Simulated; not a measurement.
Trichlorosilane, Cl3HSi. Total charge 0; spin multiplicity 1.

```json
{"atom": "Cl1", "x (Å)": "0.357", "y (Å)": "-1.350", "z (Å)": "1.425"}
{"atom": "Si2", "x (Å)": "0.066", "y (Å)": "0.088", "z (Å)": "0.022"}
{"atom": "Cl3", "x (Å)": "0.524", "y (Å)": "-0.653", "z (Å)": "-1.811"}
{"atom": "Cl4", "x (Å)": "-1.877", "y (Å)": "0.676", "z (Å)": "0.049"}
{"atom": "H5", "x (Å)": "0.929", "y (Å)": "1.239", "z (Å)": "0.315"}
```

Task: List the harmonic frequencies (cm⁻¹, unscaled) at PBE0-D4/def2-TZVP. (Estimate.)

Result: The calculation gave: 172, 172, 250, 495, 604, 604, 800, 800, 2301.

Task: Is this a minimum?

Result: Yes, all 9 modes are real.

Task: Give the ideal-gas thermochemistry at 298.15 K and 1 bar (rigid rotor, harmonic oscillator; point group C3v, symmetry number 3).

Result: Zero-point energy 37.1 kJ/mol; H(298) − E = 53.3 kJ/mol; entropy 314.4 J/(mol·K), of which translation 170.1, rotation 108.6, vibration 35.7; G(298) − E = -40.5 kJ/mol.

Wall times of runs on this molecule (5 atoms): PBE0-D4/def2-TZVP relaxation, 6.5 s; PBE0-D4/def2-TZVP vibrational analysis, 30 s. They ran on 4 threads of Arm Neoverse V2. The hosts were shared, so the times are rough. The program was a development build.
